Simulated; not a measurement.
Born–Oppenheimer molecular dynamics of BClH6Si (9 atoms, charge 0, multiplicity 1). It starts at the highest image of a converged band, a first-order saddle point between two minima.

Level of theory: RKS PBE-D4/def2-SVP.

```yaml
ensemble: NVE (velocity Verlet)
time_step: 0.5 fs
steps_asked: 200
starting_velocities_drawn_for: 100 K
seed: 10246
```

Frames 2.5 fs apart, positions in Å, forces in eV/Å.

Velocities at 30 fs (Å/ps):

```
B 2.47 0.76 0.82
H -3.24 4.83 -2.08
Cl 0.17 -0.60 -0.27
H 0.85 6.91 -0.75
Si -1.48 0.06 0.40
H 7.77 0.29 -5.31
H -3.40 -5.92 3.02
H 13.72 0.95 -1.62
H -7.17 4.11 -3.92
```

```xyz
9
Properties=species:S:1:pos:R:3:forces:R:3 time_fs=30 energy_less_start_eV=0.056 T=39
B 0.260 0.489 -0.065 -0.39 -0.21 0.13
H -0.419 -0.501 1.306 0.64 0.56 0.28
Cl 1.642 -0.457 -0.643 0.35 -0.06 -0.16
H -0.824 0.122 -0.506 0.02 0.16 0.12
Si 0.507 2.383 0.641 -0.24 -0.21 0.03
H 1.833 2.465 1.340 0.05 0.18 0.05
H 0.452 3.346 -0.520 0.04 0.01 0.10
H -0.607 2.709 1.628 0.21 0.06 -0.17
H 0.175 -0.001 1.641 -0.68 -0.50 -0.37
9
Properties=species:S:1:pos:R:3:forces:R:3 time_fs=32.5 energy_less_start_eV=0.028 T=69
B 0.265 0.491 -0.062 -0.40 -0.11 0.04
H -0.412 -0.475 1.307 -0.07 -0.07 -0.09
Cl 1.642 -0.459 -0.644 0.32 -0.06 -0.12
H -0.822 0.144 -0.504 -0.01 0.10 0.07
Si 0.503 2.383 0.642 0.44 -0.40 -0.03
H 1.852 2.471 1.327 -0.15 0.17 -0.04
H 0.444 3.333 -0.512 0.02 0.16 -0.09
H -0.571 2.714 1.623 -0.20 0.15 0.18
H 0.140 -0.003 1.622 0.05 0.06 0.09
9
Properties=species:S:1:pos:R:3:forces:R:3 time_fs=35 energy_less_start_eV=0.054 T=41
B 0.268 0.491 -0.060 -0.29 -0.02 0.04
H -0.410 -0.456 1.301 -0.80 -0.73 -0.50
Cl 1.644 -0.460 -0.645 0.24 -0.04 -0.08
H -0.820 0.172 -0.499 -0.11 0.00 -0.02
Si 0.500 2.382 0.643 0.82 -0.40 -0.11
H 1.863 2.487 1.313 -0.23 0.14 -0.07
H 0.438 3.329 -0.508 0.00 0.20 -0.16
H -0.545 2.728 1.626 -0.41 0.18 0.36
H 0.110 0.001 1.610 0.78 0.67 0.55
9
Properties=species:S:1:pos:R:3:forces:R:3 time_fs=37.5 energy_less_start_eV=0.028 T=69
B 0.269 0.492 -0.057 -0.27 -0.12 0.27
H -0.445 -0.469 1.273 0.44 0.36 0.16
Cl 1.645 -0.462 -0.646 0.17 -0.01 -0.08
H -0.825 0.199 -0.494 -0.15 -0.05 -0.07
Si 0.499 2.380 0.644 0.57 -0.08 -0.06
H 1.861 2.512 1.294 -0.13 0.10 -0.01
H 0.432 3.337 -0.512 -0.02 0.07 -0.05
H -0.541 2.752 1.649 -0.20 0.07 0.13
H 0.115 0.034 1.622 -0.41 -0.35 -0.29
9
Properties=species:S:1:pos:R:3:forces:R:3 time_fs=40 energy_less_start_eV=0.040 T=57
B 0.268 0.492 -0.052 -0.37 -0.21 0.30
H -0.459 -0.466 1.250 0.57 0.49 0.22
Cl 1.647 -0.464 -0.647 0.06 0.04 -0.04
H -0.838 0.224 -0.493 0.00 -0.05 -0.04
Si 0.499 2.378 0.644 0.06 0.34 0.04
H 1.852 2.542 1.275 0.07 0.08 0.09
H 0.425 3.348 -0.520 -0.04 -0.11 0.11
H -0.549 2.779 1.680 0.15 -0.11 -0.24
H 0.102 0.053 1.622 -0.50 -0.45 -0.43
9
Properties=species:S:1:pos:R:3:forces:R:3 time_fs=42.5 energy_less_start_eV=0.030 T=67
B 0.266 0.491 -0.046 -0.42 -0.18 0.12
H -0.444 -0.438 1.238 -0.21 -0.27 -0.25
Cl 1.649 -0.465 -0.648 -0.08 0.09 0.03
H -0.851 0.245 -0.495 0.18 -0.07 -0.01
Si 0.499 2.377 0.645 -0.17 0.58 0.09
H 1.847 2.577 1.260 0.18 0.04 0.14
H 0.415 3.354 -0.520 -0.06 -0.19 0.16
H -0.549 2.800 1.696 0.29 -0.22 -0.41
H 0.063 0.047 1.598 0.28 0.21 0.13
9
Properties=species:S:1:pos:R:3:forces:R:3 time_fs=45 energy_less_start_eV=0.033 T=64
B 0.261 0.489 -0.040 -0.26 -0.16 0.11
H -0.440 -0.425 1.211 -0.56 -0.64 -0.51
Cl 1.651 -0.467 -0.650 -0.19 0.14 0.08
H -0.854 0.263 -0.497 0.15 -0.09 -0.04
Si 0.499 2.377 0.646 0.06 0.57 0.09
H 1.852 2.614 1.254 0.09 -0.04 0.09
H 0.402 3.349 -0.513 -0.07 -0.13 0.04
H -0.534 2.809 1.690 0.15 -0.20 -0.27
H 0.040 0.054 1.583 0.63 0.55 0.39
9
Properties=species:S:1:pos:R:3:forces:R:3 time_fs=47.5 energy_less_start_eV=0.019 T=79
B 0.255 0.485 -0.032 0.01 -0.28 0.40
H -0.462 -0.443 1.159 0.36 0.30 0.13
Cl 1.653 -0.468 -0.651 -0.25 0.18 0.09
H -0.849 0.276 -0.502 -0.04 -0.09 -0.10
Si 0.499 2.378 0.647 0.53 0.38 0.00
H 1.861 2.649 1.253 -0.10 -0.13 -0.01
H 0.385 3.337 -0.502 -0.07 0.01 -0.16
H -0.510 2.806 1.669 -0.20 -0.07 0.10
H 0.046 0.086 1.583 -0.23 -0.30 -0.46
9
Properties=species:S:1:pos:R:3:forces:R:3 time_fs=50 energy_less_start_eV=0.028 T=70
B 0.249 0.481 -0.023 0.16 -0.35 0.50
H -0.466 -0.446 1.112 0.45 0.42 0.20
Cl 1.654 -0.469 -0.652 -0.28 0.20 0.11
H -0.845 0.283 -0.514 -0.11 -0.05 -0.12
Si 0.500 2.380 0.648 0.78 0.22 -0.14
H 1.865 2.676 1.252 -0.18 -0.19 -0.06
H 0.363 3.325 -0.501 -0.06 0.09 -0.25
H -0.499 2.799 1.654 -0.45 0.04 0.37
H 0.043 0.104 1.560 -0.30 -0.38 -0.61
9
Properties=species:S:1:pos:R:3:forces:R:3 time_fs=52.5 energy_less_start_eV=-0.023 T=126
B 0.244 0.474 -0.010 0.07 -0.31 0.33
H -0.446 -0.426 1.076 0.00 -0.09 -0.16
Cl 1.655 -0.470 -0.653 -0.30 0.20 0.15
H -0.847 0.287 -0.531 0.04 0.02 -0.04
Si 0.503 2.383 0.649 0.44 0.25 -0.18
H 1.859 2.692 1.248 -0.09 -0.17 -0.03
H 0.339 3.317 -0.514 -0.02 0.02 -0.14
H -0.512 2.794 1.658 -0.30 0.00 0.25
H 0.024 0.101 1.503 0.17 0.08 -0.16
9
Properties=species:S:1:pos:R:3:forces:R:3 time_fs=55 energy_less_start_eV=-0.031 T=135
B 0.239 0.466 0.004 -0.03 -0.23 0.05
H -0.428 -0.414 1.028 -0.55 -0.74 -0.60
Cl 1.655 -0.470 -0.653 -0.26 0.19 0.16
H -0.847 0.292 -0.551 0.18 0.10 0.05
Si 0.507 2.386 0.649 -0.28 0.33 -0.14
H 1.848 2.698 1.242 0.11 -0.11 0.05
H 0.314 3.311 -0.535 0.04 -0.11 0.07
H -0.542 2.788 1.677 0.10 -0.11 -0.11
H 0.016 0.105 1.438 0.70 0.67 0.47
9
Properties=species:S:1:pos:R:3:forces:R:3 time_fs=57.5 energy_less_start_eV=-0.069 T=177
B 0.234 0.456 0.018 0.01 -0.36 0.12
H -0.435 -0.438 0.951 0.12 0.11 -0.07
Cl 1.655 -0.470 -0.653 -0.15 0.17 0.10
H -0.837 0.304 -0.569 0.10 0.18 0.05
Si 0.510 2.390 0.649 -0.82 0.29 -0.08
H 1.843 2.698 1.239 0.23 -0.07 0.09
H 0.291 3.298 -0.552 0.10 -0.16 0.19
H -0.567 2.776 1.689 0.37 -0.14 -0.33
H 0.043 0.141 1.394 0.05 -0.03 -0.06
```

Of the whole run (100 fs, mean temperature of the second half 169 K): The conserved energy stayed within 0.13 meV per atom of its start (net change 0.044 meV per atom), so the integration is sound. The kinetic energy rose, since the run started high on the potential surface and went downhill. A run of 0.1 ps of so small a system gives no equilibrium averages. The orbitals stay closed-shell, which can raise the energy where a bond breaks towards radicals; this wasn't checked here.

The run took 7 min on 1 thread of Arm Neoverse V1 (shared host), peak memory 0.14 GiB.
